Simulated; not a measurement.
Loss of H2O: C4H9NO → C4H7N + H2O

Species: C4H9NO (isobutyramide) `CC(C)C(N)=O`, singlet; C4H7N (isobutyronitrile) `CC(C)C#N`, singlet; H2O (water) `O`, singlet. 

Shapes, held fixed at every level: PBE0-D4/def2-TZVP. Flexible molecules stand in one conformer, not always the lowest. Programs: an electronic-structure code. The zero-point and thermal change to 298 K, harmonic and unscaled (PBE0-D4/def2-TZVP), is -12.0 kJ/mol.

Estimate the reaction enthalpy at 298 K.

From tabulated heats of formation (Active Thermochemical Tables, CRC Handbook of Chemistry and Physics), ΔH(298 K) = +64.2 kJ/mol. Nearest: MP2/def2-TZVPP (-0.3); farthest: SPW92/def2-TZVPP (+97.8). 3 of 7 levels lie within 10 kJ/mol. The CBS estimate extrapolates MP2 from def2-TZVPP and def2-QZVPP and adds CCSD(T) − MP2 in the triple-zeta set, cores frozen.

```
                level                    kind  ΔH (kJ/mol)  computed − measured
     SPW92/def2-TZVPP                     LDA       +162.0                +97.8
 r2SCAN-D4/def2-TZVPP                meta-GGA       +109.0                +44.8
r2SCAN0-D4/def2-TZVPP           global hybrid       +111.2                +47.0
   wB97X-V/def2-TZVPP  range-separated hybrid       +100.9                +36.7
       MP2/def2-TZVPP     perturbation theory        +63.9                 -0.3
   CCSD(T)/def2-TZVPP   coupled cluster or CI        +67.7                 +3.5
 CCSD(T)/CBS estimate   coupled cluster or CI        +69.4                 +5.2
```

Timing: 18 of the runs behind this (inputs of 3 to 15 atoms) took 0.15 s to 1.7 min of wall time each (median 2.4 s), on 2 to 4 threads of AMD EPYC 7R13 or Intel Xeon Platinum 8488C (where recorded), plus one NVIDIA H100 GPU for 6 of the runs. Some hosts and some GPUs were shared with other jobs. The program was a development build.
